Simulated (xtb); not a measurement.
# quartet C3H2FO: levels of theory compared

Wanted: a comparison of 3 runs (GFN2-xTB, GFN0-xTB, GFN1-xTB) of quartet C3H2FO. 

The results are computed with xtb 6.7.1.

### 1 Starting point

The species is C3H2FO (7 atoms), meant as a quartet with charge 0. SMILES of the parent species: `O=C/C=[C]/F`. The coordinates come from a GFN2-xTB relaxation. This is one conformer, not always the lowest. That shape belongs to the parent species and isn't relaxed for this state.

Bond lengths: O1–C2 1.201 Å, C2–C3 1.468 Å, C3–C4 1.308 Å, C4–F5 1.306 Å, C2–H6 1.104 Å, C3–H7 1.093 Å. Angles: O1–C2–C3 124.4°, C2–C3–C4 122.8°, C3–C4–F5 133.0°, O1–C2–H6 121.7°, C3–C2–H6 113.8°, C2–C3–H7 114.6°, C4–C3–H7 122.7°.

### 2 Energy and forces at GFN2-xTB (run 1)

Contents of .CHRG:

```
0
```

Contents of .UHF:

```
3
```

Contents of mol.coord:

```
$coord
     -1.613353678899     -2.179156577873      3.073752925271  o
     -0.971300330796     -0.340736517531      1.909587146196  c
      0.271307979713     -0.408993425153     -0.569960296448  c
      0.951496001010      1.634877659459     -1.781293639595  c
      2.058459770294      2.015222836562     -3.955045600752  f
     -1.279949298732      1.586462876146      2.644822889504  h
      0.583339557411     -2.307657954348     -1.321863424176  h
$end
```

Started as:

```bash
$ xtb mol.coord --grad | tee mol.out
```

Standard output:

```text
* xtb version 6.7.1
[...]
          :  # basis functions                  22          :
[...]
          :  # electrons                        27          :
[...]
          :  Hamiltonian                  GFN2-xTB          :
[...]
          :  net charge                          0          :
          :  unpaired electrons                  3          :
[...]
   *** convergence criteria satisfied after 13 iterations ***
[...]
         ::                     SUMMARY                     ::
         :::::::::::::::::::::::::::::::::::::::::::::::::::::
         :: total energy             -15.953959754477 Eh    ::
         :: gradient norm              0.143602384263 Eh/a0 ::
         :: HOMO-LUMO gap              3.135257281375 eV    ::
         ::.................................................::
         :: SCC energy               -16.115784875362 Eh    ::
         :: -> isotropic ES            0.017913847154 Eh    ::
         :: -> anisotropic ES          0.000657024813 Eh    ::
         :: -> anisotropic XC         -0.001041926436 Eh    ::
         :: -> dispersion             -0.002884276234 Eh    ::
         :: repulsion energy           0.161825120885 Eh    ::
         :: add. restraining           0.000000000000 Eh    ::
         :: total charge              -0.000000000000 e     ::
         :::::::::::::::::::::::::::::::::::::::::::::::::::::
[...]
        15        1.0000           -0.2961997              -8.0600 (HOMO)
        16                         -0.1809811              -4.9247 (LUMO)
[...]
          | TOTAL ENERGY              -15.953959754477 Eh   |
          | GRADIENT NORM               0.143602384263 Eh/α |
          | HOMO-LUMO GAP               3.135257281375 eV   |
           -------------------------------------------------
[...]
```

Standard error:

```text
normal termination of xtb
```

It took 0.047 s on 1 thread of Intel Xeon Platinum 8259CL at 2.50GHz (Skylake/Cascade Lake), shared host.

### 3 Energy and forces at GFN0-xTB (run 2)

Contents of geom.xyz:

```xyz
7

O     -0.85375000    -1.15316000     1.62656000
C     -0.51399000    -0.18031000     1.01051000
C      0.14357000    -0.21643000    -0.30161000
C      0.50351000     0.86514000    -0.94262000
F      1.08929000     1.06641000    -2.09292000
H     -0.67732000     0.83952000     1.39958000
H      0.30869000    -1.22116000    -0.69950000
```

Started as:

```bash
$ xtb --grad --gfn 0 -u 3 --parallel 1 -- geom.xyz > geom.out
```

Standard output:

```text
* xtb version 6.7.1
[...]
          :  # basis functions                  24          :
[...]
          :  # electrons                        27          :
[...]
 Zeroth order Hamiltonian       ...        0 min,  0.000 sec ( 13.724%)
[...]
         ::                     SUMMARY                     ::
         :::::::::::::::::::::::::::::::::::::::::::::::::::::
         :: total energy             -14.335433489954 Eh    ::
         :: gradient norm              0.128915977860 Eh/a0 ::
         :: HOMO-LUMO gap              2.884138508922 eV    ::
         ::.................................................::
         :: H0 energy                -14.422377302620 Eh    ::
         :: repulsion energy           0.163484270848 Eh    ::
         :: electrostat energy        -0.049916761126 Eh    ::
         :: -> Gsolv                   0.000000000000 Eh    ::
         ::    -> Gsasa                0.000000000000 Eh    ::
         ::    -> Gshift               0.000000000000 Eh    ::
         :: dispersion energy         -0.001360389599 Eh    ::
         :: short-range corr.         -0.025263307456 Eh    ::
         :: add. restraining           0.000000000000 Eh    ::
         :: total charge              -0.000000000000 e     ::
         :::::::::::::::::::::::::::::::::::::::::::::::::::::
[...]
        15        1.0000           -0.2933445              -7.9823 (HOMO)
        16                         -0.1873544              -5.0982 (LUMO)
[...]
          | TOTAL ENERGY              -14.335433489954 Eh   |
          | GRADIENT NORM               0.128915977860 Eh/α |
          | HOMO-LUMO GAP               2.884138508922 eV   |
           -------------------------------------------------
[...]
```

Standard error:

```text
normal termination of xtb
```

Wall time 0.039 s (1 thread of Intel Xeon Platinum 8259CL at 2.50GHz (Skylake/Cascade Lake), shared host).

### 4 Energy and forces at GFN1-xTB (run 3)

.CHRG is that of step 2.

.UHF is that of step 2.

Contents of struc.tmol:

```
$coord
     -1.613353678899     -2.179156577873      3.073752925271  o
     -0.971300330796     -0.340736517531      1.909587146196  c
      0.271307979713     -0.408993425153     -0.569960296448  c
      0.951496001010      1.634877659459     -1.781293639595  c
      2.058459770294      2.015222836562     -3.955045600752  f
     -1.279949298732      1.586462876146      2.644822889504  h
      0.583339557411     -2.307657954348     -1.321863424176  h
$end
```

Started as:

```bash
$ xtb struc.tmol --grad --gfn 1 --json -P 1 > xtb.out
```

Standard output:

```text
* xtb version 6.7.1
[...]
          :  # basis functions                  24          :
[...]
          :  # electrons                        27          :
[...]
          :  Hamiltonian                  GFN1-xTB          :
[...]
          :  net charge                          0          :
          :  unpaired electrons                  3          :
[...]
   *** convergence criteria satisfied after 14 iterations ***
[...]
         ::                     SUMMARY                     ::
         :::::::::::::::::::::::::::::::::::::::::::::::::::::
         :: total energy             -16.958968259289 Eh    ::
         :: gradient norm              0.153007889329 Eh/a0 ::
         :: HOMO-LUMO gap              2.962487212469 eV    ::
         ::.................................................::
         :: SCC energy               -17.115852187532 Eh    ::
         :: -> electrostatic           0.043061622645 Eh    ::
         :: repulsion energy           0.158585258031 Eh    ::
         :: dispersion energy         -0.001701329788 Eh    ::
         :: halogen bond corr.         0.000000000000 Eh    ::
         :: add. restraining           0.000000000000 Eh    ::
         :: total charge              -0.000000000000 e     ::
         :::::::::::::::::::::::::::::::::::::::::::::::::::::
[...]
        15        1.0000           -0.3221768              -8.7669 (HOMO)
        16                         -0.2133074              -5.8044 (LUMO)
[...]
          | TOTAL ENERGY              -16.958968259289 Eh   |
          | GRADIENT NORM               0.153007889329 Eh/α |
          | HOMO-LUMO GAP               2.962487212469 eV   |
           -------------------------------------------------
[...]
```

Standard error:

```text
normal termination of xtb
```

Wall time 0.043 s (1 thread of Intel Xeon Platinum 8259CL at 2.50GHz (Skylake/Cascade Lake), shared host).

### 5 Overview of the runs

```tsv
run	level	energy (Eh)	dipole moment (D)	HOMO energy (eV)	LUMO energy (eV)	wall time
1	GFN2-xTB	-15.953960	0.95	-8.06	-4.92	0.047 s
2	GFN0-xTB	-14.335433	2.04	-7.98	-5.10	0.039 s
3	GFN1-xTB	-16.958968	1.80	-8.77	-5.80	0.043 s
```

### 6 Outcome

```
                          quantity         value
               run 3: total energy  -16.95897 Eh
              run 3: dipole moment        1.80 D
run 3: HOMO energy (partly filled)      -8.77 eV
                run 3: LUMO energy      -5.80 eV
          run 3: dispersion energy  -4.47 kJ/mol
   run 3: largest force on an atom    4.647 eV/Å
```

What this shows: The dipole moment runs from 0.95 D (GFN2-xTB) to 2.04 D (GFN0-xTB). All runs together took 0.13 s, the longest 0.047 s.
